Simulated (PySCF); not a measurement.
Structure problem from calculated spectra and properties.

Formula: C5H8.

* Dipole: 0.85 D [PBE0/pcSseg-1]
* Couplings: largest of the computed one-bond spin–spin couplings (means over like bonds): 13C–1H +261.2, 13C–13C +196.6, 13C–1H +137.0 (×2), 13C–1H +137.0 (×2), 13C–1H +131.5 (×3), 13C–13C +72.1, 13C–13C +33.7, 13C–13C +33.4 Hz [B3LYP/pcJ-1, spin–dipole term left out]
* 1H NMR: chemical shifts (computed TMS as zero) by class: 2.14 (2 H), 1.66 (2 H), 1.34 (1 H), 1.00 (3 H) ppm [GIAO PBE0/pcSseg-1]
* 13C NMR: chemical shifts (computed TMS as zero) by class: 89.2 (1 C), 74.2 (1 C), 28.6 (1 C), 23.6 (1 C), 17.1 (1 C) ppm [GIAO PBE0/pcSseg-1]
* Rotational structure: rotational constants A, B, C: 23.390, 2.274, 2.156 GHz [GFN2-xTB]

The electronic properties come from PySCF, for the isolated species, density fitting. Levels stand in brackets. The structure is a single GFN2-xTB conformer in the gas phase; no vibrational or solvent corrections. Each NMR value is the plain mean over a class of atoms that symmetry, rotation or inversion makes alike.

Problem. What is the compound? Reason from the data.

Solution. Numbering: `[CH:1]#[C:2][CH2:3][CH2:4][CH3:5]`. Its formula, C5H8, gives 2 degrees of unsaturation: 0 rings and 2 π bonds in the structure found. 5 carbons fall into 5 classes; from least to most shielded: alkyne carbon [C2] (89.2 ppm), terminal alkyne carbon [C1] (74.2 ppm), chain CH2 carbon [C4] (28.6 ppm), propargylic carbon [C3] (23.6 ppm), methyl carbon [C5] (17.1 ppm). Hydrogen classes from least to most shielded: 2 H on a propargylic carbon, C3 (2.14 ppm), 2 H on a chain CH2 carbon, C4 (1.66 ppm), 1 H on a terminal alkyne carbon, C1 (1.34 ppm), 3 H on a methyl carbon, C5 (1.00 ppm). The couplings run between: +261.2 Hz, terminal alkyne carbon [C1] and its hydrogen; +196.6 Hz, terminal alkyne carbon [C1] and alkyne carbon [C2]; +137.0 Hz, chain CH2 carbon [C4] and its hydrogen (with 1 like pair); +137.0 Hz, propargylic carbon [C3] and its hydrogen (with 1 like pair); +131.5 Hz, methyl carbon [C5] and its hydrogen (with 2 like pairs); +72.1 Hz, alkyne carbon [C2] and propargylic carbon [C3]; +33.7 Hz, propargylic carbon [C3] and chain CH2 carbon [C4]; +33.4 Hz, chain CH2 carbon [C4] and methyl carbon [C5]. The optimised geometry has point group Cs and is an asymmetric top. Structure: `C(CCC)#C`. Computed isomers that give other values at the same levels: `C=C=C(C)C` (rotational constant A: 8.426 GHz; this holds for the one conformer computed); `C=C1C[C@@H]1C` (13C chemical shifts (computed TMS as zero) by class: 146.2 (1 C), 109.3 (1 C), 20.6 (1 C), 14.0 (1 C), 12.1 (1 C) ppm); `C=C/C=C/C` (13C chemical shifts (computed TMS as zero) by class: 145.7 (1 C), 140.3 (1 C), 139.2 (1 C), 121.4 (1 C), 22.5 (1 C) ppm). The assignments are read from this structure; whether some other isomer fits the data as well wasn't checked.

Shape of the structure used: `[CH:1]#[C:2][CH2:3][CH2:4][CH3:5]`: C2–C3–C4–C5 180°.

Timing: 5 timed runs behind this (inputs of 13 atoms) took 6.9 to 20 s of wall time each (median 10 s), on one thread (processor not recorded). Among them: PBE0/pcSseg-1 NMR shielding (3 runs), 6.9 to 10 s each; B3LYP/pcJ-1 indirect spin-spin coupling, 16 s. Each time covers all that its run computed.
